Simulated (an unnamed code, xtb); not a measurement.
# Relaxing a trial structure of C2F2O+

The starting geometry of this gas-phase doublet has its atoms placed at random.

```xyz
5

C     0.7763    1.6746   -0.6437
C    -0.5771   -0.6358   -0.2995
F    -0.9639   -0.1352    1.0307
F     0.2775   -0.8687    0.4942
O    -0.5853    1.0105    0.2790
```

Problem. Guess where an optimisation with r2SCAN-D4/def2-SVP ends from this start.

Solution. It falls apart into CF2 + CO (formulas without charges). Distances that change by over a tenth: C2–F3 (1.47 → 1.23 Å), F3–O5 (1.42 → 2.65 Å). Contacts that close: C1–O5 (1.77 → 1.15 Å).

The energy falls by 16.03 eV over 18 steps:

```csv
step,E − E(last) (eV)
1,16.031
3,6.050
5,2.780
7,0.206
9,0.036
10,0.021
12,0.006
14,0.000
16,0.000
18,0.000
```

Final geometry (Å):

```yaml
atoms:
  - { symbol: C, position_ang: [0.4574, 2.2695, -0.5968] }
  - { symbol: C, position_ang: [-0.6477, -0.6696, 0.1896] }
  - { symbol: F, position_ang: [-1.3926, -0.4554, 1.1468] }
  - { symbol: F, position_ang: [0.3760, -1.3437, 0.3111] }
  - { symbol: O, position_ang: [0.1346, 1.2445, -0.1901] }
```

From the same start GFN2-xTB ends elsewhere, differing in C2–O5 (1.30 against 2.10 Å here).

From so rough a start the end depends on the optimiser's path, so another program may land elsewhere. The end wasn't checked by frequencies. Open shells are spin-unrestricted. Run with the unnamed code, 2.6 min on 1 thread of Intel(R) Xeon(R) Processor @ 2.50GHz (Skylake/Cascade Lake), on a shared host.
